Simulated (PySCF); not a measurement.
Compound: C5H9 (doublet state).
Atom-mapped SMILES: `[CH3:1][CH:2][CH:3]1[CH2:4][CH2:5]1` (hydrogens: H6, H7, H8 on C1; H9 on C2; H10 on C3; H11, H12 on C4; H13, H14 on C5)

Geometry (GFN2-xTB, Å), atoms numbered from 1 in this order:
```xyz
14
C5H9 angstrom
C     -2.0847   -0.6258    0.1938
C     -0.7898   -0.2548   -0.4204
C      0.3436    0.1778    0.3539
C      1.7574   -0.2462   -0.0279
C      1.3460    1.1717   -0.2179
H     -2.1889   -1.7145    0.2819
H     -2.1785   -0.2032    1.1928
H     -2.9204   -0.2803   -0.4169
H     -0.6720   -0.3817   -1.4840
H      0.1544    0.2646    1.4180
H      2.4418   -0.4855    0.7714
H      1.8680   -0.8653   -0.9047
H      1.1770    1.5212   -1.2247
H      1.7454    1.9216    0.4475
```

The hyperfine couplings belong to this conformer and change with its torsions.

Computed with UKS B3LYP, pcH-1 on C H, non-relativistic, mean-field spin-orbit, GIAO in PySCF 2.14.0. Geometry: GFN2-xTB, one conformer, isolated molecule. The geometry wasn't refined by DFT: couplings that depend on bond lengths, twists or pyramidal angles can differ widely from those at the functional's own minimum. The SCF solution wasn't tested for stability.

(1) Give the principal g shifts and their parts.

(2) Average each term over the three axes. Which is largest in size?

(3) What are the electron Larmor frequencies g μB B/h along the three axes at 340 mT?

(4) In a frozen sample, at which fields do the three g values resonate at 9.5, 34, 94 and 263 GHz (hyperfine left aside), and which band first spreads them over more than twice a line width of 0.5 mT?

Answers

(1) 
```
                    Δg (ppm)     1     2     3
relativistic mass correction  -150  -150  -150
            gauge correction    14    26    39
   orbital Zeeman/spin–orbit   -25   507   822
                       total  -161   383   711
```

So g = 2.00216, 2.00270, 2.00303 and g_iso = 2.00263; the tensor is rhombic: the two nearest values differ by 38 % of g3 − g1. Axes: g3 points within 13° of the C2–H9 bond.

(2) The orbital-Zeeman/spin–orbit term 435, the mass correction -150 and the gauge correction 27 ppm, for a total of 311 ppm. The orbital-Zeeman/spin–orbit term is the largest in size. The mass correction is the same along every axis, so the anisotropy comes from the other two: their spans along these axes are 25 (gauge) and 848 ppm (orbital Zeeman/spin–orbit).

(3) 9.5277, 9.5303, 9.5319 GHz for g1, g2 and g3, a range of 4.2 MHz.

(4) 
| band | GHz | B(g3) mT | B(g2) mT | B(g1) mT | spread mT |
| --- | --- | --- | --- | --- | --- |
| X | 9.5 | 338.86 | 338.92 | 339.01 | 0.15 |
| Q | 34.0 | 1212.77 | 1212.97 | 1213.30 | 0.53 |
| W | 94.0 | 3352.96 | 3353.51 | 3354.42 | 1.46 |
| J | 263.0 | 9381.16 | 9382.70 | 9385.25 | 4.09 |

The spread grows in proportion to the frequency. W band is the first where it exceeds 1.0 mT.

Largest spin populations (Mulliken): C2 (+0.97), C3 (-0.10), C1 (-0.08) and C4 (+0.08). No atom but C2 exceeds +0.15. The positive populations add up to 1.23 and the negative ones to -0.23, together 2S = 1. The angles at C2 add up to 359.9°, so it is planar; its axial dipolar tensor and the negative coupling of its proton fit spin in a p orbital normal to that plane.

The HOMO–LUMO gaps are 5.91 eV among the α and 7.12 eV among the β orbitals.

Time: 31 s (with the writing of density and orbital grids); peak memory 0.84 GiB. Hardware: one thread, Arm Neoverse V1 (aarch64), no GPU, shared host with 32 logical CPUs at a one-minute load of 27.
